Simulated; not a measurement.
Pulling on the P1–H2 bond in PH3 (SMILES P) (multiplicity 1 held, fragments rigid). Energies count from the point at 1.419 Å.
Geometry at that point (charge 0, multiplicity 1):
```xyz
4

P     -0.00103     0.00010     0.12823
H     -0.48091     1.08788    -0.64594
H      1.19075    -0.12374    -0.63151
H     -0.69435    -0.96568    -0.64601
```

R- and RO- levels are restricted; in cc, def2 and unpolarised 6-31G sets they are followed outwards from rest. Active spaces are followed from a long bond inwards. Curves can end on different states.

Correlated levels freeze the cores.

Codes used: unnamed code (Gaussian basis) for Hartree–Fock, density functionals and correlated methods.

**Question.** What energy at R = 4.540 Å does R-MP2/cc-pV(D+d)Z give?

**Answer.** 457 kJ/mol

**Question.** What is the computed energy at R = 4.540 Å (FIC-MRCISD+Q on CASSCF(2,2)/cc-pV(D+d)Z)?

**Answer.** 344 kJ/mol

Doubts at one or more of the structures used: a restricted determinant that unrestricted orbitals would lower (R-MP2/cc-pV(D+d)Z).

The program is a code for electronic structure.
